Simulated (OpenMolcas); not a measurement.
# AlNH3 (SMILES [NH2][AlH]): a chain of runs

Wanted: the energy (ROHF/ANO-R0), then the energy (CASSCF(3,3)/ANO-R1), then an energy scan (CASPT2(3,3)/ANO-R1), then an energy scan (SC-NEVPT2(3,3)/ANO-R1), then an energy scan (MC-PDFT[tPBE](3,3)/ANO-R1) of AlNH3. 

The calculation is run with OpenMolcas 26.06.

## Step 1: Starting point

AlNH3: 5 atoms, total charge 0, spin state doublet. SMILES: `[NH2][AlH]`. The shape is that of a PBE0-D4/def2-TZVP optimisation. This is one conformer, not always the lowest.

Bond lengths: N1–Al2 1.774 Å, N1–H3 1.007 Å, N1–H4 1.009 Å, Al2–H5 1.604 Å. Angles: N1–Al2–H5 115.7°, Al2–N1–H3 125.4°, Al2–N1–H4 124.3°, H3–N1–H4 110.2°.

## Step 2: The energy at ROHF/ANO-R0 (sfX2C) (run 1)

geom.xyz

```xyz
5

N     -0.116600    -0.660800     0.175100
Al     0.836600     0.833900     0.120800
H      0.148500    -1.505300     0.655500
H     -1.010300    -0.782800    -0.277400
H      0.191800     2.041400    -0.715400
```

step1.input

```
>>> EXPORT MOLCAS_PRINT=2

&GATEWAY
 Coord = geom.xyz
 Basis = ANO-R0
 Group = NoSym

&SEWARD

&SCF
 UHF
 Spin = 2
 PrOrbitals = 0

&RASSCF
 FileOrb = $Project.UnaOrb
 Spin = 2
 Nactel = 1 0 0
 Inactive = 11
 Ras2 = 1
 OutOrbitals = Canonical
 OrbListing = Nothing
```

On the command line:

```sh
$ export MOLCAS_MEM=1860
$ pymolcas step1.input > step1.log
```

Log, cut to the lines that bear on the results:

```text
--- Start Module: gateway ---
[...]
--- Stop Module: gateway /rc=_RC_ALL_IS_WELL_ ---
[...]
      Basis functions           17
[...]
--- Start Module: scf ---
[...]
       Convergence after  15 Iterations
[...]
::    Total SCF energy                               -298.2444235685
[...]
      Total spin, S                                     0.5027706329
[...]
--- Stop Module: scf /rc=_RC_ALL_IS_WELL_ ---
[...]
--- Start Module: rasscf ---
[...]
      Number of active orbitals                  1
[...]
      Spin quantum number                      0.5
[...]
      Active orbitals                            1
[...]
      Number of CSFs                             1
[...]
      Number of root(s) required                 1
[...]
      Convergence after  8 iterations
[...]
      printout of CI-coefficients larger than  0.05 for root  1
      energy=    -298.244018
      conf/sym  1     Coeff  Weight
             1  u   1.00000 1.00000
      Natural orbitals and occupation numbers for root  1
      sym 1:   1.000000
      ************************************************************************************************************************
      *                                                    Final results                                                     *
[...]
::    RASSCF root number  1 Total energy:   -298.24401846
[...]
      Total electronic charge=   23.000000
      Total            charge=   -0.000000
[...]
      Dipole Moment (debye):
      Origin of the operator (angstrom)=    0.4605    0.2954    0.1221
                   X=  5.5254E-01               Y= -3.0736E+00               Z=  1.5183E+00           Total=  3.4724E+00
      Quadrupole Moment (debye*angstrom):
[...]
--- Stop Module: rasscf /rc=_RC_ALL_IS_WELL_ ---
[...]
```

Run time: 5.4 s. Hardware: 1 thread of Intel Xeon Platinum 8259CL at 2.50GHz (Skylake/Cascade Lake), shared host; peak memory 0.38 GiB.

## Step 3: A single-point energy at CASSCF(3,3)/ANO-R1 (sfX2C) (run 2)

geom.xyz is that of step 2.

step2.input

```
&GATEWAY
COORD=geom.xyz
BASIS=ANO-R0
GROUP=NoSym
&SEWARD
&RASSCF
FILEORB=$CurrDir/step1.RasOrb
ALTER=2
1 9 11
1 13 16
SPIN=2
NACTEL=3 0 0
INACTIVE=10
RAS2=3
ORBLISTING=Nothing
>>> COPY $Project.RunFile RUNFIL1
>>> COPY $Project.RasOrb INPORB
&GATEWAY
COORD=geom.xyz
BASIS=ANO-R1
GROUP=NoSym
&SEWARD
>>> COPY $Project.RunFile RUNFIL2
&EXPBAS
&RASSCF
FILEORB=$Project.ExpOrb
SPIN=2
NACTEL=3 0 0
INACTIVE=10
RAS2=3
ORBLISTING=Nothing
ORBAPPEAR=Compact
```

On the command line:

```sh
$ export MOLCAS_MEM=1860
$ pymolcas step2.input > step2.log
```

Log, cut to the lines that bear on the results:

```text
--- Start Module: gateway ---
[...]
      Basis functions           17
[...]
      Number of active orbitals                  3
[...]
      Spin quantum number                      0.5
[...]
      Active orbitals                            3
[...]
      Number of CSFs                             8
[...]
      Number of root(s) required                 1
[...]
      Convergence after 22 iterations
[...]
      printout of CI-coefficients larger than  0.05 for root  1
      energy=    -298.255791
      conf/sym  111     Coeff  Weight
             1  2u0   0.99532 0.99066
             8  0u2   0.08732 0.00763
      Natural orbitals and occupation numbers for root  1
      sym 1:   1.981944   1.000500   0.017556
      ************************************************************************************************************************
      *                                                    Final results                                                     *
[...]
::    RASSCF root number  1 Total energy:   -298.25579126
[...]
      Basis functions           47
[...]
      Convergence after 19 iterations
[...]
::    RASSCF root number  1 Total energy:   -298.58705097
[...]
      Total electronic charge=   23.000000
      Total            charge=   -0.000000
[...]
```

It took 9.3 s on 1 thread of Intel Xeon Platinum 8259CL at 2.50GHz (Skylake/Cascade Lake), shared host; peak memory 0.39 GiB.

[end of part 1 of 4]
